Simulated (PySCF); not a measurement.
[C4H8F]+: core ionisation energies

Compound: C4H8F (charge +1).
Cartesian coordinates in Å at the GFN2-xTB level; atoms count from 1:
```
atom  x, y, z in Å
C1    -1.1028   -0.9951    0.1139
C2    -0.0211   -0.0419    0.0036
C3     1.3352   -0.4510   -0.2471
C4    -0.3065    1.3880    0.1461
F5     0.7995    2.1555    0.0062
H6    -0.8601   -1.7538    0.8664
H7    -1.1681   -1.5829   -0.8098
H8    -2.0700   -0.5496    0.3313
H9     1.4756   -1.5261   -0.3110
H10    2.0041   -0.0103    0.5056
H11    1.7048    0.0421   -1.1585
H12   -1.0488    1.7217   -0.6000
H13   -0.7462    1.6039    1.1357
```

Theory: PySCF 2.14.0, delta-SCF UKS SCAN, pcX-2 on the ionised atom, pcseg-1 elsewhere, spin-free X2C. Binding energies are ΔSCF values: E(core-ionised, relaxed orbitals) − E(ground state) at a fixed geometry, referred to the vacuum level.

What binding energy does each computed site have?

```tsv
atom(s)	bonded to	level	binding energy (eV)	above the level's lowest (eV)	count
F5	C	F 1s	698.07	0.00	1
C2	3 C	C 1s	299.37	+2.22	1
C4	F, C and 2 H	C 1s	299.36	+2.21	1
C1/C3	C and 3 H	C 1s	297.15	0.00	2
```

Lowest listed C 1s: C1/C3, bonded to C and 3 H. Highest, 2.22 eV above it: C2, bonded to 3 C. Summing the Pauling electronegativity differences to the bonded atoms, each weighted by its formal bond order, gives -1.05 for the lowest site and 0.00 for the highest; the largest sum, +0.73, belongs to C4, 0.01 eV below the top. The values 299.36 and 299.37 eV lie too close for their order to be trusted.

Which photon energy gives electrons from C 1s of C4 a kinetic energy of 20 eV, and what is their de Broglie wavelength?

hν = 299.36 + 20 = 319.36 eV, recoil neglected; λ = 12.264 Å/√(E/eV) = 2.74 Å.

One atom of each set of topologically equivalent atoms was ionised and stands for the set; in this conformer not all members are related by symmetry, and their own values weren't computed. The unrestricted hole states depart most from a pure doublet (⟨S²⟩ = 0.75; over 0.85 named) for C 1s of C2 (0.91), which makes this value less certain. The species carries charge +1, so core ionisation leaves charge +2. Isolated species at its GFN2-xTB geometry (one conformer only).

The PySCF run behind this (13 atoms in its input) needed 96 s (wall time) on one thread of Intel Xeon at 2.5 GHz, with a peak memory of 0.49 GiB. The host was shared, so the time is rough.
